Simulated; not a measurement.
# HN (imidogen): UMP2/MIDI (sfX2C, density fitting with cc-pVTZ-jkfit, aug-cc-pVTZ-rifit for correlation)

Aim: the vertical triplet–quintet gap of HN (imidogen) at UMP2/MIDI (sfX2C, density fitting with cc-pVTZ-jkfit, aug-cc-pVTZ-rifit for correlation), from 2 runs. 

The calculation is run with an electronic-structure code.

## (1) The system as given

HN has 2 atoms, charge 0, and is taken as a triplet. As SMILES, `[NH]`. Geometry: the measured bond length.

Bond lengths: N1–H2 1.036 Å.

## (2) The energy at UMP2/MIDI (sfX2C, density fitting with cc-pVTZ-jkfit, aug-cc-pVTZ-rifit for correlation)

Input file run.yaml:

```yaml
crystal:
  periodic: [false, false, false]
  atoms:
    - {symbol: N, position_ang: [0.000000, 0.000000, 0.000000]}
    - {symbol: H, position_ang: [0.000000, 0.000000, 1.036210]}
basis:
  gaussian:
    orbitals: MIDI.json
    fitting: {mean_field: cc-pVTZ-jkfit, correlation: aug-cc-pVTZ-rifit.json}
magnetization:
  spin_polarized: true
  initial_magnetization: 2
hamiltonian:
  pseudopotentials: {relativity: scalar}
correlation:
  method: mp2
output: {orbitals: {seedname: orbitals}}
```

The basis set MIDI is read from a file made from the Basis Set Exchange's data (not shown).

Started as:

```bash
$ dft run run.yaml --threads 1 --pin off --max-ram 2610MiB --events-out events.jsonl --progress --plain --runs-dir runs
```

The log of the run:

```text
Warning: RAYON_NUM_THREADS=1 ignored (pool sized by the plan → 1); use --threads N
Functional definition: HF
  name "HF"
  exchange = exact_x
  correlation = 0
109 factors; integrals over basis functions are off by at most 7.0e-3 eV
152 factors; integrals over basis functions are off by at most 1.0e-3 eV
mean field evaluation 1: about -1487.2790 eV, gradient 6.4e0 eV
mean field evaluation 2: about -1487.5092 eV, gradient 1.4e0 eV
mean field evaluation 4: about -1487.5269 eV, gradient 9.6e-2 eV
mean field -1487.52701959 eV, -54.6656096878 hartree, gradient 2.9e-6 eV, S^2 2.013116; 0 other end points of the search recorded, 0 dependent functions left out
1 core orbitals not correlated: weight in the atoms' cores, before any rotation towards them, 1.000 or more for the frozen orbitals, at most 0.000 for the correlated occupied ones
reference -1487.52701959 eV, -54.6656096878 hartree; 4, 2 occupied and 6, 8 virtual orbitals, 152 factors
second order -1.48813613 eV of doubles, -0.00000000 eV of singles
Total energy: -1489.01515572 eV, -54.7202976820 hartree
Relativity: scalar
```

Run time: 0.04 s. Hardware: 1 thread of Arm Neoverse V2, shared host.

## (3) The quintet at the same level

Changes to run.yaml since step 2:

```diff
@@ -11,3 +11,3 @@
   spin_polarized: true
-  initial_magnetization: 2
+  initial_magnetization: 4
 hamiltonian:
```

The basis set MIDI is read from a file made from the Basis Set Exchange's data (not shown).

Started as:

```bash
$ dft run run.yaml --threads 1 --pin off --max-ram 2610MiB --events-out events.jsonl --progress --plain --runs-dir runs
```

The log of the run:

```text
Warning: RAYON_NUM_THREADS=1 ignored (pool sized by the plan → 1); use --threads N
[... 4 set-up lines as earlier in the session ...]
109 factors; integrals over basis functions are off by at most 7.0e-3 eV
152 factors; integrals over basis functions are off by at most 1.0e-3 eV
mean field evaluation 1: about -1478.8725 eV, gradient 8.6e0 eV
mean field evaluation 2: about -1479.2693 eV, gradient 1.7e0 eV
mean field evaluation 4: about -1479.2901 eV, gradient 1.3e-1 eV
mean field -1479.29030749 eV, -54.3629161014 hartree, gradient 1.8e-6 eV, S^2 6.003945; 0 other end points of the search recorded, 0 dependent functions left out
1 core orbitals not correlated: weight in the atoms' cores, before any rotation towards them, 1.000 or more for the frozen orbitals, at most 0.000 for the correlated occupied ones
reference -1479.29030749 eV, -54.3629161014 hartree; 5, 1 occupied and 5, 9 virtual orbitals, 152 factors
second order -0.85859159 eV of doubles, -0.00000000 eV of singles
Total energy: -1480.14889908 eV, -54.3944687602 hartree
Relativity: scalar
```

Run time: 0.04 s. Hardware: 1 thread of Arm Neoverse V2, shared host.

## (4) What came out

Level: UMP2/MIDI (sfX2C, density fitting with cc-pVTZ-jkfit, aug-cc-pVTZ-rifit for correlation), 1 core orbital frozen.

```
                                                           quantity         value
                                              triplet: total energy  -54.72030 Eh
triplet: HOMO energy (Hartree–Fock orbitals) (highest over α and β)     -12.99 eV
 triplet: LUMO energy (Hartree–Fock orbitals) (lowest over α and β)       5.12 eV
                triplet: correlation energy (1 core orbital frozen)     -54.7 mEh
                                                      triplet: ⟨S²⟩         2.013
                                              quintet: total energy  -54.39447 Eh
quintet: HOMO energy (Hartree–Fock orbitals) (highest over α and β)      -3.96 eV
 quintet: LUMO energy (Hartree–Fock orbitals) (lowest over α and β)      -0.75 eV
                quintet: correlation energy (1 core orbital frozen)     -31.6 mEh
                                                      quintet: ⟨S²⟩         6.004
                   vertical energy of the quintet above the triplet      8.866 eV
```

In words: At this shape the quintet lies 8.87 eV (855 kJ/mol) above the triplet.
